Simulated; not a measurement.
Species: BNH₃, net charge 0, doublet state. SMILES: B[NH]
Geometry from a B3LYP-D3(BJ)/def2-TZVP optimisation:
```xyz
5

B     -0.6755     0.1489    -0.0061
N      0.6301    -0.0972     0.0059
H     -1.4467    -0.7808    -0.0183
H     -1.1064     1.2696    -0.0052
H      1.5198    -0.5528     0.0128
```
Charge 0, spin multiplicity 2.

Wanted: enthalpy of formation at 298 K, in kcal/mol. Terms: non-relativistic; dispersion terms only where a functional's name holds one; UHF or UKS for open shells; no spin-orbit coupling; six Cartesian d functions in 6-31G* and its kin unless marked 5d; valence correlation only. Basis-set limits of correlation are two-point, X^-3; Hartree-Fock from the larger set. First-principles rows: single points at B3LYP-D3(BJ) geometries, with unscaled harmonic terms from B3LYP/6-31G* at its own minima, enthalpies of formation by atomisation with measured atoms.

```json
[
 {"species": "B[NH] (BNH3)", "coefficient": "+1", "E at B3LYP/6-31G*, Eh": "-81.35363", "E at wB97M-V/def2-TZVPD, Eh": "-81.33678", "H(298 K) - E, kcal/mol": "22.42"},
 {"species": "B atom", "coefficient": "-1", "E at B3LYP/6-31G*, Eh": "-24.65435", "E at wB97M-V/def2-TZVPD, Eh": "-24.64968", "H(298 K) - E, kcal/mol": "-"},
 {"species": "H atom", "coefficient": "-3", "E at B3LYP/6-31G*, Eh": "-0.50027", "E at wB97M-V/def2-TZVPD, Eh": "-0.49411", "H(298 K) - E, kcal/mol": "-"},
 {"species": "N atom", "coefficient": "-1", "E at B3LYP/6-31G*, Eh": "-54.58449", "E at wB97M-V/def2-TZVPD, Eh": "-54.59266", "H(298 K) - E, kcal/mol": "-"}
]
```

The atoms take no thermal term, since their enthalpies of formation at 0 K are used: the result is the sum of coefficient times E, plus the molecule's thermal term, plus number times (enthalpy of formation minus H(298) - H(0)) over the atoms. Measured values of the atoms (G2/97 table in ASE), kcal/mol:

```
atom  number  enthalpy of formation of the gas at 0 K  H(298) - H(0) of the element's standard state
----  ------  ---------------------------------------  ---------------------------------------------
B          1                                   136.20                                           0.29
H          3                                    51.63                                           1.01
N          1                                   112.53                                           1.04
```

Coupled cluster is a level with limits of its own, used here on species with T1 under 0.025 (0.045 for open shells) and stable references: CCSD(T)/CBS(def2-TZVPPD,def2-QZVPPD). Value to compare with, CCSD(T)/CBS(def2-TZVPPD,def2-QZVPPD): 44.8 kcal/mol. 1 Eh = 627.5095 kcal/mol.

Work the quantity out at each level, and compare with CCSD(T)/CBS(def2-TZVPPD,def2-QZVPPD).


- B3LYP/6-31G*: the sum of coefficient times E is -0.61398 Eh, or -385.28 kcal/mol; the thermal terms add 22.42; the atoms' measured terms add 399.26. Result: 36.4 kcal/mol. Its difference against CCSD(T)/CBS(def2-TZVPPD,def2-QZVPPD) is -8.4 kcal/mol.
- wB97M-V/def2-TZVPD: the sum of coefficient times E is -0.61211 Eh, or -384.10 kcal/mol; the thermal terms add 22.42; the atoms' measured terms add 399.26. Result: 37.6 kcal/mol. Its difference against CCSD(T)/CBS(def2-TZVPPD,def2-QZVPPD) is -7.2 kcal/mol.
